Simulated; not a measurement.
Start from `C/C=C(\F)CF` and change one atom or group to get `C/C=C(/C)F`.

PBE0-D4/def2-TZVP geometries, multiplicity 1. Each molecule was computed in one conformer, which needn't be the lowest.

```csv
property,`C/C=C(\F)CF`
LUMO energy (PBE/def2-TZVPP) / eV,-0.42
HOMO energy (B3LYP/def2-TZVPP) / eV,-6.99
LUMO energy (B3LYP/def2-TZVPP) / eV,0.33
size of the dipole moment (B3LYP/def2-TZVPP) / D,0.35
HOMO–LUMO gap (B3LYP/def2-TZVPP) / eV,7.32
HOMO energy (PBE/def2-TZVPP) / eV,-5.96
```

Task: Give the same properties after the change, and the shifts. (Best estimate.)

Result: the program gave:
```tsv
property	`C/C=C(/C)F`	shift
LUMO energy (PBE/def2-TZVPP) / eV	-0.18	0.24
HOMO energy (B3LYP/def2-TZVPP) / eV	-6.66	0.33
LUMO energy (B3LYP/def2-TZVPP) / eV	0.59	0.26
size of the dipole moment (B3LYP/def2-TZVPP) / D	1.40	1.05
HOMO–LUMO gap (B3LYP/def2-TZVPP) / eV	7.25	-0.07
HOMO energy (PBE/def2-TZVPP) / eV	-5.66	0.30
```

With PBE0 the HOMO rises by 0.32 eV and the LUMO rises by 0.25 eV, so the gap narrows by about 0.07 eV. PBE moves the HOMO by 0.30 eV and ωB97M-V by 0.33 eV. Dipoles are sizes alone; their direction can turn.

Positive LUMOs are unbound, so they and the gaps depend on the basis.

B3LYP here is the variant with VWN-RPA as its local correlation; programs differ in this.

Wall-clock times of runs on species here (12 atoms): PBE0-D4/def2-TZVPP single point (2 runs), 1.2 to 4.9 s each; B97M-V/def2-TZVPP single point (2 runs), 3.2 to 16 s each; PBE0-D4/def2-TZVP relaxation (2 runs), 8 to 33 s each; PBE0-D4/def2-TZVP vibrational analysis (2 runs), 74 s to 4.8 min each. They ran on 4 threads of Intel Xeon 6975P-C (where recorded). Some hosts were shared with other jobs. The program was a development build.
